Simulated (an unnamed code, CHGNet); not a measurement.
For Ti (P6/mmm, No. 191, 3 atoms in the cell; start mp-72; another form than the element's usual one), the machine-learned potential CHGNet 0.3.0 (trained on PBE and PBE+U data) gives:

equilibrium lattice constant a: 4.618 Å
lattice parameter c: 2.822 Å

### Question
What does r²SCAN in the unnamed code (plane waves, PAW) give for the same quantities?

### Answer

- lattice constant a: 4.567 Å (shrinks by 1.1 %)
- lattice parameter c: 2.826 Å (increases by 0.1 %)

Changes are worked out from the printed values.

Unless a cell is named, each level is at its own relaxed cell (CHGNet 0.3.0 17.38, r²SCAN 17.02 Å³/atom).

The crystal itself was run without spin with r²SCAN; a magnetic state was not tried in these runs.

Caveats: the relaxation could not lower the start's symmetry, so the cell can be a saddle point above a distorted one (CHGNet 0.3.0, r²SCAN). The unnamed code's density-functional and Hartree–Fock values are scalar-relativistic unless marked +SOC, with PAW data made under PBE.

A start named mp-… is a Materials Project structure, which need not be a measured phase.

The unnamed code is an electronic-structure program.
